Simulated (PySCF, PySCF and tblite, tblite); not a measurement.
# 1,4-dimethoxybenzene (C₈H₁₀O₂): conformers and averaged spectra, part 2 of 2

PySCF and tblite. Atoms count from 0. Earlier steps stand in the parts before.

## (6) Couplings, conformer 2: B3LYP/6-31G*+pcJ-1

Job settings and geometry (Å):

```
{"job": {"xc": "B3LYP", "basis": {"default": "6-31G*", "H": "pcJ-1"}, "nuclei": ["H", "F", "P", "Si", "B"], "kind": "j"}, "charge": 0, "multiplicity": 1}
C     -3.512258     0.640437     0.126878
O     -2.759924    -0.532911     0.305085
C     -1.400255    -0.457152     0.185403
C     -0.685506     0.693784    -0.107218
C      0.699416     0.658340    -0.206688
C      1.388960    -0.528867    -0.016008
O      2.746042    -0.674491    -0.092613
C      3.523635     0.458866    -0.384903
C      0.666874    -1.687696     0.279852
C     -0.703288    -1.652384     0.379201
H     -3.248728     1.405068     0.865509
H     -4.551842     0.348842     0.268824
H     -3.387990     1.051181    -0.880871
H     -1.185514     1.636857    -0.263519
H      1.219344     1.575603    -0.435067
H      3.272644     0.879431    -1.364589
H      3.412713     1.233262     0.381719
H      4.556145     0.112983    -0.397661
H      1.210319    -2.607201     0.427846
H     -1.265934    -2.543273     0.608147
```

Log:

```text
coarse grid: 17064 points
cycle   1  E = -461.2643220035  dE =  1.697e+00  |g| = 7.504e-01  |ddm| = 4.340e+00
cycle   2  E = -461.1609076768  dE =  1.034e-01  |g| = 1.068e+00  |ddm| = 1.690e+00
cycle   3  E = -461.3751627189  dE = -2.143e-01  |g| = 1.685e-01  |ddm| = 1.083e+00
cycle   4  E = -461.3811179580  dE = -5.955e-03  |g| = 4.691e-02  |ddm| = 1.847e-01
cycle   5  E = -461.3815771791  dE = -4.592e-04  |g| = 1.950e-02  |ddm| = 5.793e-02
cycle   6  E = -461.3816769921  dE = -9.981e-05  |g| = 5.423e-03  |ddm| = 2.518e-02
cycle   7  E = -461.3816847539  dE = -7.762e-06  |g| = 1.642e-03  |ddm| = 6.553e-03
final grid: 165800 points
cycle   8  E = -461.2996528076  dE = -6.675e-05  |g| = 7.958e-03  |ddm| = 5.056e-02
cycle   9  E = -461.2996428658  dE =  9.942e-06  |g| = 1.059e-02  |ddm| = 1.478e-02
cycle  10  E = -461.2996681305  dE = -2.526e-05  |g| = 1.678e-03  |ddm| = 8.919e-03
cycle  11  E = -461.2996687153  dE = -5.847e-07  |g| = 2.021e-04  |ddm| = 1.691e-03
cycle  12  E = -461.2996687220  dE = -6.680e-09  |g| = 8.828e-05  |ddm| = 2.294e-04
cycle  13  E = -461.2996687236  dE = -1.601e-09  |g| = 3.486e-05  |ddm| = 1.112e-04
cycle  14  E = -461.2996687239  dE = -2.976e-10  |g| = 1.044e-05  |ddm| = 4.408e-05
converged SCF energy = -461.2996687239

Indirect spin-spin couplings (Hz)
  i      j    bonds     total        FC       PSO       DSO        SD
 10 H   11 H    2    -12.459   -11.878     1.961    -2.542         -
 10 H   12 H    2     -8.837    -8.346     1.886    -2.377         -
 10 H   13 H    5      0.428    -0.289    -1.442     2.159         -
 10 H   17 H    9     -0.169    -0.003     0.342    -0.508         -
 10 H   18 H    6     -0.315     0.013     0.628    -0.956         -
 10 H   19 H    5     -0.426    -0.066     0.787    -1.147         -
 11 H   12 H    2    -12.446   -11.866     1.962    -2.543         -
 11 H   13 H    5     -0.409    -0.051     0.796    -1.154         -
 11 H   14 H    6     -0.168     0.141     0.668    -0.977         -
 11 H   15 H    9     -0.168    -0.003     0.342    -0.508         -
 11 H   16 H    9     -0.169    -0.003     0.342    -0.508         -
 11 H   17 H    9     -0.195     0.005     0.427    -0.627         -
 11 H   18 H    6     -0.228     0.078     0.637    -0.943         -
 11 H   19 H    5     -0.157     0.066     0.543    -0.766         -
 12 H   13 H    5      0.428    -0.291    -1.449     2.169         -
 12 H   17 H    9     -0.168    -0.003     0.342    -0.508         -
 12 H   18 H    6     -0.316     0.013     0.630    -0.958         -
 12 H   19 H    5     -0.429    -0.067     0.792    -1.154         -
 13 H   14 H    3     10.385    10.416    -0.175     0.143         -
 13 H   17 H    6     -0.168     0.141     0.668    -0.977         -
 13 H   18 H    5     -0.305     0.341     1.168    -1.814         -
 13 H   19 H    4      2.406     3.090     1.273    -1.957         -
 14 H   15 H    5      0.428    -0.293    -1.453     2.175         -
 14 H   16 H    5      0.427    -0.288    -1.438     2.153         -
 14 H   17 H    5     -0.409    -0.051     0.796    -1.155         -
 14 H   18 H    4      2.406     3.090     1.273    -1.957         -
 14 H   19 H    5     -0.305     0.341     1.168    -1.814         -
 15 H   16 H    2     -8.840    -8.349     1.886    -2.377         -
 15 H   17 H    2    -12.449   -11.868     1.961    -2.542         -
 15 H   18 H    5     -0.429    -0.067     0.792    -1.154         -
 15 H   19 H    6     -0.316     0.013     0.630    -0.958         -
 16 H   17 H    2    -12.446   -11.865     1.962    -2.543         -
 16 H   18 H    5     -0.427    -0.067     0.788    -1.148         -
 16 H   19 H    6     -0.315     0.013     0.628    -0.956         -
 17 H   18 H    5     -0.157     0.066     0.543    -0.766         -
 17 H   19 H    6     -0.228     0.078     0.637    -0.943         -
 18 H   19 H    3     10.235    10.413     0.098    -0.276         -
```

It took 53 s on 1 thread of Arm Neoverse V1, shared host; peak memory 1.1 GiB.

Key values: HOMO -5.34 eV, LUMO 0.09 eV; dipole 2.21 D.

## (7) The ensemble: properties at PBE0/pcSseg-1

Job settings and geometry (Å):

```
{"job": {"study": "conf", "smiles": "COc1ccc(OC)cc1", "search": {"seed": 6874, "n_embed": 90, "ff_keep": 18, "window": 3.0, "nmax": 8, "temps": [180, 230, 298.15, 330, 400], "t_ref": 298.15, "order": 0.001}, "level": {"nmr": {"xc": "PBE0", "basis": "pcSseg-1"}, "j": {"xc": "B3LYP", "basis": {"default": "6-31G*", "H": "pcJ-1"}, "nuclei": ["H", "F", "P", "Si", "B"]}}, "kind": "conf"}, "charge": 0, "multiplicity": 1}
C     -3.512258     0.640437     0.126878
O     -2.759924    -0.532911     0.305085
C     -1.400255    -0.457152     0.185403
C     -0.685506     0.693784    -0.107218
C      0.699416     0.658340    -0.206688
C      1.388960    -0.528867    -0.016008
O      2.746042    -0.674491    -0.092613
C      3.523635     0.458866    -0.384903
C      0.666874    -1.687696     0.279852
C     -0.703288    -1.652384     0.379201
H     -3.248728     1.405068     0.865509
H     -4.551842     0.348842     0.268824
H     -3.387990     1.051181    -0.880871
H     -1.185514     1.636857    -0.263519
H      1.219344     1.575603    -0.435067
H      3.272644     0.879431    -1.364589
H      3.412713     1.233262     0.381719
H      4.556145     0.112983    -0.397661
H      1.210319    -2.607201     0.427846
H     -1.265934    -2.543273     0.608147
```

Log:

```text
conformer  sym    E(xTB)   E(DFT)   G(298.15 K)  weight  dipole/D
    1     C2h     0.000    0.223    0.262   0.3914    0.003
    2     C2v     0.075    0.000    0.000   0.6086    2.451

mean shielding (ppm) by class
class atoms           180 K      230 K   298.15 K      330 K      400 K
  0 C  0,7          131.158    131.157    131.156    131.155    131.155
  1 O  1,6          240.526    240.572    240.612    240.625    240.647
  2 C  2,5           26.511     26.518     26.524     26.526     26.529
  3 C  3,4,8         68.579     68.576     68.573     68.572     68.571
  4 H  10,11,12      27.856     27.856     27.856     27.856     27.856
  5 H  13,14,18      24.764     24.763     24.762     24.761     24.761
```

It took 3.2 min on 1 thread of Arm Neoverse V1, shared host. This counts the runs that the step sums up.

The search (ETKDG and KDG, MMFF94s, GFN2-xTB) embedded 90 structures, kept 2 distinct ones after the force field and 2 after xTB; 2 were carried on (window 3.0 kcal/mol at the search's own energies). Energies: PBE0/pcSseg-1 with D3(BJ).

Conformer by conformer (298 K):

| no. | group | mirror pair | ΔE xTB | ΔE DFT | ΔG | weight (%) | μ (D) | C0–O1–C2–C3 (°) | C4–C5–O6–C7 (°) | A, B, C (GHz) |
| --- | --- | --- | --- | --- | --- | --- | --- | --- | --- | --- |
| 1 | C2h | no | 0.00 | 0.22 | 0.26 | 39.1 | 0.00 | 0 | 180 | 4.58, 0.69, 0.61 |
| 2 | C2v | no | 0.07 | 0.00 | 0.00 | 60.9 | 2.45 | 0 | 0 | 4.08, 0.71, 0.61 |

Energies in kcal/mol. ΔG holds xTB vibrations and rotation, symmetry numbers and mirror pairs.

Weights (%) by temperature:

| no. | 180 K | 230 K | 298 K | 330 K | 400 K |
| --- | --- | --- | --- | --- | --- |
| 2 | 67.0 | 63.7 | 60.9 | 59.9 | 58.4 |
| 1 | 33.0 | 36.3 | 39.1 | 40.1 | 41.6 |

How the weights hang on the way they are made:

| scheme | 2 | 1 | mean μ (D) |
| --- | --- | --- | --- |
| DFT free energy | 61 | 39 | 1.49 |
| DFT energy, symmetry counted | 59 | 41 | 1.46 |
| DFT energy alone | 59 | 41 | 1.46 |
| xTB energy, symmetry counted | 47 | 53 | 1.15 |
| xTB free energy | 48 | 52 | 1.19 |
| lowest conformer only | 100 | 0 | 2.45 |
| equal weights | 50 | 50 | 1.23 |
| conformers found from three starts alone | 0 | 100 | 0.00 |

Shifts against references run at the same level (¹³C TMS 186.9, ¹H TMS 31.72, ¹⁷O H2O 336.1 ppm of shielding), by class of atoms, at 298 K:

| atoms | environment | no. 2 | no. 1 | average |
| --- | --- | --- | --- | --- |
| C2, C5 | aromatic carbon bearing oxygen | 160.5 | 160.3 | 160.4 |
| C3, C4, C8, C9 | aromatic CH | 118.3 | 118.4 | 118.4 |
| C0, C7 | methyl carbon bonded to O | 55.8 | 55.8 | 55.8 |
| H13, H14, H18, H19 | hydrogen on an aromatic CH | 6.94 | 6.98 | 6.95 |
| H10, H11, H12 and 3 more | hydrogen on a methyl carbon bonded to O | 3.86 | 3.87 | 3.86 |
| O1, O6 | ether oxygen | 96.0 | 94.6 | 95.5 |

Couplings (Hz, B3LYP/6-31G*+pcJ-1; one pair named for each class), from conformers that hold 100 % of the weight:

| pair | bonds | no. 2 | no. 1 | average |
| --- | --- | --- | --- | --- |
| H10–H11 | 2 | -11.2 | -11.2 | -11.2 |
| H13–H14 | 3 | 10.3 | 10.3 | 10.3 |
| H13–H19 | 4 | 2.4 | 2.4 | 2.4 |

Effective distances for nuclear Overhauser effects, ⟨r⁻⁶⟩^(−1/6) over all pairs of two classes (Å): H10···H13 3.13.

## (8) Outcome

What follows sums up all 2 parts.

```
                           quantity                                                 value
                         conformers  2; the first in weight is no. 2 (C2v), 61 % at 298 K
            root-mean-square dipole                                                1.91 D
averaged ¹³C shifts (PBE0/pcSseg-1)                                160.4, 118.4, 55.8 ppm
 averaged ¹H shifts (PBE0/pcSseg-1)                                        6.95, 3.86 ppm
```

**Reading.** At 298 K conformer 2 holds 61 % of the ensemble (67 % at 180 K, 58 % at 400 K). xTB puts no. 1 lowest, DFT no. 2. Among conformers over 5 %, H13, H14, H18, H19 differ by 0.04 ppm, while the average moves by 0.00 ppm from 180 to 400 K.
